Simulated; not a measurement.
This script for a relaxed scan of one distance of CH₃BS, SMILES BC=S with the Python package of the program (0.2.0) holds a mistake.

Script `ch3bs_relaxed_scan.py`:
```python
"""Relaxed scan of one distance in CH3BS."""

import dft as az
import numpy as np

geometry_ang = [
    ("B", (-0.5838, -0.2446, -0.4434)),
    ("C", (0.5679, 0.2669, 0.4236)),
    ("S", (1.4552, -0.686, 0.9583)),
    ("H", (-0.7345, -1.3359, -0.6876)),
    ("H", (-1.3769, 0.5931, -0.9173)),
    ("H", (0.7142, 1.3424, 0.6202)),
]
system = az.Crystal.molecule()
for symbol, xyz in geometry_ang:
    system = system.atom(symbol, xyz)

setup = (
    system.calculation()
    .basis(gaussian="def2-SVP")
    .functional("PBE")
    .kpoints(2, 2, 2)
)
symbols = [site.symbol for site in system.cartesian_sites]
pairs = [(0, 1), (0, 3), (0, 4), (1, 2), (1, 5)]
print("held (A)   E (eV)        ", "  ".join(f"{symbols[i]}{i}-{symbols[j]}{j}" for i, j in pairs))
for length in [1.01, 1.1, 1.19, 1.32, 1.49]:
    rep = setup.relax(constraints=[az.DistanceConstraint((1, 5), at=length)], force_tolerance=0.02, max_steps=60).run(threads=1, backend="cpu").report
    xyz = np.array(rep["positions_ang"])
    print(f"{length:6.2f} {rep['free_energy_ev']:14.5f}  ", "  ".join(f"{np.linalg.norm(xyz[i] - xyz[j]):.3f}" for i, j in pairs))
```

```console
$ python ch3bs_relaxed_scan.py
held (A)   E (eV)         B0-C1  B0-H3  B0-H4  C1-S2  C1-H5
Traceback (most recent call last):
  File "ch3bs_relaxed_scan.py", line 28, in <module>
    rep = setup.relax(constraints=[az.DistanceConstraint((1, 5), at=length)], force_tolerance=0.02, max_steps=60).run(threads=1, backend="cpu").report
          ~~~~~~~~~~~~~~~~~~~~~~~~~~~~~~~~~~~~~~~~~~~~~~~~~~~~~~~~~~~~~~~~~~~~~~~~~~~~~~~~~~~~~~~~~~~~~~~~~~~~~~~~~~~^^^^^^^^^^^^^^^^^^^^^^^^^^
  ...
dft.RefusalError: invalid value for `basis.gaussian`: such a run doesn't read kpoints; remove what it names
```
(Library frames cut from the traceback.)

What is wrong, and how is it mended?

The fault: a molecule in a Gaussian basis takes no k-points. The correction:

```diff
--- before
+++ after
@@ -21,3 +21,2 @@
     .functional("PBE")
-    .kpoints(2, 2, 2)
 )
```

After the fix:

```console
$ python ch3bs_relaxed_scan.py
held (A)   E (eV)         B0-C1  B0-H3  B0-H4  C1-S2  C1-H5
DeckWarning: relax.constraints: the input's atoms, or those drawn, lie off the distances that are held; a relaxation that starts there is brought onto them ahead of its first SCF, by positions alone, [...]
  1.01   -12583.89553   1.531  1.219  1.219  1.649  1.010
  1.10   -12584.07566   1.531  1.219  1.219  1.647  1.100
  1.19   -12583.97908   1.531  1.219  1.219  1.645  1.190
  1.32   -12583.58073   1.530  1.218  1.218  1.641  1.320
  1.49   -12582.88570   1.528  1.217  1.218  1.633  1.490
```
(Warnings from the package without file and line, shortened, repeats left out.)

Notes:
- Total energies depend on the basis set; only differences at equal settings carry meaning.
- The energies are electronic: no zero-point or thermal terms, and the basis set is short of its limit.
- Hardware and time: 91 s on 1 thread of Arm Neoverse V2 (shared host), peak memory 0.2 GiB.
